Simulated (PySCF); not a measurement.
# SiH2F2 (SiF2H2): r2SCAN/STO-6G

What is the vertical ionisation energy of SiH2F2 (SiF2H2) at r2SCAN/STO-6G? The job is set up through a Python script.

The results are computed with PySCF 2.14.0.

5 further runs of the same task are left out: 5 set aside as unsound or not needed.

**1. Starting point**

SiH2F2: 5 atoms, total charge 0, spin state singlet. SMILES: `[H][Si]([H])(F)F`. Geometry: relaxed at GFN2-xTB.

Bond lengths: Si1–F2 1.594 Å, Si1–F3 1.594 Å, Si1–H4 1.442 Å, Si1–H5 1.443 Å. Angles: F2–Si1–F3 103.0°, F2–Si1–H4 107.9°, F2–Si1–H5 107.9°, F3–Si1–H4 107.9°, F3–Si1–H5 108.0°, H4–Si1–H5 120.8°.

**2. A single-point energy at r2SCAN/STO-6G**

input.py reads:

```python
# SiF2H2
from pyscf import gto, dft

molecule = gto.Mole()
molecule.atom = '''
Si    -0.091360     0.000560    -0.064290
F      0.009240    -0.018840     1.526500
F      1.436020     0.010630    -0.519740
H     -0.680140     1.257800    -0.455540
H     -0.673740    -1.250150    -0.486920
'''
molecule.charge = 0
molecule.spin = 0
molecule.max_memory = 1860
molecule.verbose = 3
molecule.basis = 'sto-6g'
molecule.build()

ks = dft.RKS(molecule, xc='r2scan')
ks.conv_tol = 1e-10
ks.grids.level = 5
ks.kernel()
if not ks.converged:
    ks = ks.newton().run(ks.mo_coeff, ks.mo_occ)

e_final = ks.e_tot
print(f'total energy: {e_final:.8f} hartree')
```

Launch:

```console
$ OMP_NUM_THREADS=1 python input.py
```

Standard output:

```text
converged SCF energy = -488.247507370716
total energy: -488.24750737 hartree
```

It took 7.5 s on 1 thread of Intel Xeon Platinum 8488C (Sapphire Rapids), shared host; peak memory 0.21 GiB.

**3. The doublet cation, same level**

run.py reads:

```python
from pyscf import gto, dft

mol = gto.M(
    atom='''
Si  -0.091360   0.000560  -0.064290
F    0.009240  -0.018840   1.526500
F    1.436020   0.010630  -0.519740
H   -0.680140   1.257800  -0.455540
H   -0.673740  -1.250150  -0.486920
''',
    max_memory=1860,
    basis='sto-6g',
    spin=1,
    charge=1,
    verbose=4,
)

mf = dft.UKS(mol)
mf.xc = 'r2scan'
mf.conv_tol = 1e-10
mf.grids.level = 5
mf.kernel()
if not mf.converged:
    mf = mf.newton().run(mf.mo_coeff, mf.mo_occ)

e_tot = mf.e_tot
print('E(%s) = %.9f' % ('R2SCAN', e_tot))
```

Launch:

```console
$ OMP_NUM_THREADS=1 python run.py
```

Standard output:

```text
PySCF version 2.14.0

[... 57 lines left out ...]
WARN: HOMO -0.367044769196281 >= LUMO -0.36704476919628
[... 4 lines left out ...]
WARN: beta  nocc = 16  HOMO -0.290370329306299 >= LUMO -0.289674116022927
[... 1 line left out ...]
WARN: HOMO -0.290370329306299 >= LUMO -0.289674116022927
[... 58 lines left out ...]
converged SCF energy = -487.931183301598  <S^2> = 0.75454919  2S+1 = 2.004544
E(R2SCAN) = -487.931183302
```

It took 11 s on 1 thread of Intel Xeon Platinum 8488C (Sapphire Rapids), shared host; peak memory 0.23 GiB.

**4. Outcome**

Level: r2SCAN/STO-6G.

| quantity | value |
| --- | --- |
| singlet SiH2F2: total energy | -488.24751 Eh |
| singlet SiH2F2: dipole moment | 1.16 D |
| singlet SiH2F2: HOMO energy | -3.82 eV |
| singlet SiH2F2: LUMO energy | 6.83 eV |
| singlet SiH2F2: HOMO–LUMO gap | 10.65 eV |
| doublet cation: total energy | -487.93118 Eh |
| doublet cation: HOMO energy (highest over α and β) | -13.84 eV |
| doublet cation: LUMO energy (lowest over α and β) | -13.23 eV |
| doublet cation: ⟨S²⟩ | 0.755 |
| vertical ionisation energy (to the doublet cation) | 8.608 eV |

**Reading.** Removing an electron at fixed nuclei costs 8.61 eV (831 kJ/mol). The negative HOMO energy of the first species, 3.82 eV, lies 4.79 eV below that difference. In a minimal basis such a difference can be off by several eV, whatever the method. Mulliken charges (singlet SiH2F2) run from -0.28 on F2 to +0.86 on Si1; they depend strongly on the basis. Mulliken charges (doublet cation) run from -0.05 on F3 to +1.00 on Si1; they depend strongly on the basis.
